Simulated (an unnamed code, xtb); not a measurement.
One start relaxed at several levels (xtb for GFN2-xTB, else the unnamed code in def2-TZVP; correlated levels with the program's default frozen cores; the unnamed code runs unrestricted): CH2 (intended: SMILES [CH2]), all coordinates scaled by 1.25.

```xyz
3

C     -0.3132     0.0769     0.1023
H      0.2146    -0.9253     0.7945
H      0.0985     0.8484    -0.8967
```
Charge 0, spin multiplicity 3.

Bonds are judged by distance (1.2 times the sum of covalent radii, 1.32 for bridging hydrogen, 1.5 where pieces are held stiffly; atoms across a flat four-ring of two O, N, S or halogen bridges, and doubly bridged s-block atoms, are not joined).

The multiplicity alone is fixed; the levels may sit in different spatial states.

```
level     first stationary point  lowering from it (kcal/mol)  final structure  point group  C–H bonds (Å)  lowest mode (cm⁻¹)  rough cost (core-s, shared machine)
--------  ----------------------  ---------------------------  ---------------  -----------  -------------  ------------------  -----------------------------------
GFN2-xTB                 minimum                          0.0       same bonds          C2v          1.062                 919                                    -
HF                       minimum                          0.0       same bonds          C2v          1.070                1204                                    2
MP2                      minimum                          0.0       same bonds          C2v          1.076                1135                                    4
CCSD(T)                  minimum                          0.0       same bonds          C2v            [?]                 [?]                                   20
```

Estimate the withheld CCSD(T) entries.


- CCSD(T), C–H bonds (Å): 1.080
- CCSD(T), lowest mode (cm⁻¹): 1097

The multiplicity was held at 3; other spin states were not compared, and one may lie lower.
GFN2-xTB: This xTB method has no spin polarisation; the multiplicity only sets the occupations.
HF: At the end point <S²> = 2.02.
MP2, CCSD(T): At the end point <S²> of the reference = 2.02.
